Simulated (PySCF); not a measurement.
Species: C2HClN2S.
SMILES: `ClC1=NC=NS1`

Method: EOM-IP-CCSD/aug-cc-pVDZ in PySCF, restricted Hartree–Fock reference, frozen core, non-relativistic, gas phase, PBE0-D3(BJ)/def2-SVP geometry.

The vertical ionisation energies are 10.20, 10.78, 11.12, 11.52, 12.98, 13.29, 13.78, 15.54 eV.

Question: Which Hartree–Fock orbital leads each hole, and what is its Koopmans value −ε?

Answer: 
```
leading hole (HF orbital)  Koopmans (eV)  EOM-IP-CCSD (eV)  change (eV)  one-hole share
                     HOMO          10.47             10.20        -0.27            0.95
                   HOMO-2          12.64             10.78        -1.86            0.94
                   HOMO-1          11.78             11.12        -0.66            0.94
                   HOMO-3          12.88             11.52        -1.36            0.95
                   HOMO-5          14.46             12.98        -1.48            0.94
                   HOMO-4          14.37             13.29        -1.08            0.94
                   HOMO-6          15.06             13.78        -1.28            0.94
                   HOMO-7          17.20             15.54        -1.66            0.90
```

Question: Does the order of the lines follow the orbital energies?

Answer: No: the HOMO-2 hole (10.78 eV) falls below the HOMO-1 hole (11.12 eV); the HOMO-5 hole (12.98 eV) falls below the HOMO-4 hole (13.29 eV). The corrections run from -1.86 to -0.27 eV, with a mean of -1.21 eV over the 8 lines; no line lies above its Koopmans value.

Question: At what kinetic energies would He I light (21.22 eV) eject these electrons?

Answer: 11.02 eV (HOMO), 10.44 eV (HOMO-2), 10.10 eV (HOMO-1), 9.70 eV (HOMO-3), 8.24 eV (HOMO-5), 7.93 eV (HOMO-4), 7.44 eV (HOMO-6), 5.68 eV (HOMO-7).

Question: What total energy has the lowest final state, and which wavelength reaches it?

Answer: E(CCSD) + ionisation energy = -1043.15860 + 0.37469 = -1042.78391 Eh, at the geometry of the initial state. The threshold wavelength is 1239.84 eV nm/10.20 eV = 121.6 nm.

One root was sought for each valence orbital with −ε under 21 eV, eight at most, so deeper holes and satellites are missing; no vibrational structure.

Timing: the PySCF run behind this (7 atoms in its input) needed 5.3 min (wall time) on one thread (processor not recorded).
